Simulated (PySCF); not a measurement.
# PNH4 (SMILES N=[PH3]): B3LYP/STO-3G

Aim: the energy change on altering one bond length of PNH4 at B3LYP/STO-3G, from 2 runs. 

The results are computed with PySCF 2.14.0.

11 further runs of the same task are left out: 11 set aside as unsound or not needed.

## Step 1: The molecule

The species is PNH4 (6 atoms), meant as a singlet with charge 0. SMILES: `N=[PH3]`. The shape is that of a GFN2-xTB optimisation.

Bond lengths: N1–P2 1.541 Å, N1–H3 1.008 Å, P2–H4 1.400 Å, P2–H5 1.400 Å, P2–H6 1.376 Å. Angles: N1–P2–H4 122.7°, N1–P2–H5 122.7°, N1–P2–H6 107.3°, P2–N1–H3 115.5°, H4–P2–H5 97.9°, H4–P2–H6 101.3°, H5–P2–H6 101.2°.

## Step 2: The energy at B3LYP/STO-3G

geometry.xyz

```xyz
6
H4NP
N      0.614450    -0.712610     0.868100
P     -0.156770     0.225050    -0.081540
H      1.035260    -1.519270     0.433750
H     -1.299680    -0.179570    -0.781270
H      0.465280     0.930830    -1.118320
H     -0.658550     1.255570     0.679280
```

job.py

```python
# N=[PH3]
from pyscf import gto, dft

mol = gto.Mole()
mol.atom = 'geometry.xyz'
mol.charge = 0
mol.basis = 'sto-3g'
mol.verbose = 3
mol.max_memory = 1860
mol.spin = 0
mol.build()

ks = dft.RKS(mol, xc='b3lyp')
ks.conv_tol = 1e-10
ks.grids.level = 5
ks.kernel()
if not ks.converged:
    ks = ks.newton().run(ks.mo_coeff, ks.mo_occ)

e_tot = ks.e_tot
print('E(%s) = %.9f' % ('B3LYP', e_tot))
```

Run with:

```console
$ OMP_NUM_THREADS=1 python job.py
```

The program printed:

```text
converged SCF energy = -393.756292693673
E(B3LYP) = -393.756292694
```

Run time: 2.5 s. Hardware: 1 thread of Arm Neoverse V2, shared host; peak memory 0.2 GiB.

## Step 3: The distorted shape

run.py

```python
from pyscf import gto, dft

mol = gto.M(
    atom='''
N        2.002637      -2.400386       2.577440
P       -0.156770       0.225050      -0.081540
H        2.423447      -3.207046       2.143090
H       -1.299680      -0.179570      -0.781270
H        0.465280       0.930830      -1.118320
H       -0.658550       1.255570       0.679280
''',
    max_memory=1860,
    basis='sto-3g',
    verbose=3,
)

mf = dft.RKS(mol, xc='b3lyp')
mf.conv_tol = 1e-10
mf.grids.level = 5
mf.kernel()
if not mf.converged:
    mf = mf.newton().run(mf.mo_coeff, mf.mo_occ)

energy = mf.e_tot
print('Final energy', energy)
```

Run with:

```console
$ OMP_NUM_THREADS=1 python run.py
```

The program printed:

```text
converged SCF energy = -393.64811164806
Final energy -393.64811164805985
```

Run time: 2.7 s. Hardware: 1 thread of Arm Neoverse V2, shared host; peak memory 0.2 GiB.

## Step 4: Results

Level: B3LYP/STO-3G.

| quantity | value |
| --- | --- |
| first shape: total energy | -393.75629 Eh |
| first shape: dipole moment | 3.01 D |
| first shape: HOMO energy | -2.06 eV |
| first shape: LUMO energy | 6.74 eV |
| first shape: HOMO–LUMO gap | 8.80 eV |
| distorted shape: total energy | -393.64811 Eh |
| distorted shape: dipole moment | 0.99 D |
| distorted shape: HOMO energy | -3.49 eV |
| distorted shape: LUMO energy | -1.57 eV |
| distorted shape: HOMO–LUMO gap | 1.92 eV |
| energy change with the N1–P2 bond stretched from 1.541 to 4.316 Å | 2.944 eV |

In words: One bond (distorted shape) is far stretched, which a spin-restricted single reference describes badly; a broken-symmetry solution may lie lower. With the N1–P2 bond stretched from 1.541 to 4.316 Å the energy rises by 2.94 eV (284 kJ/mol). The first shape isn't relaxed at this level, so the change isn't measured from a minimum. A restricted reference can't describe the breaking bond well at this length. The minimal basis adds a large error of its own. Mulliken charges (distorted shape) run from -0.13 on N1 to +0.26 on P2.
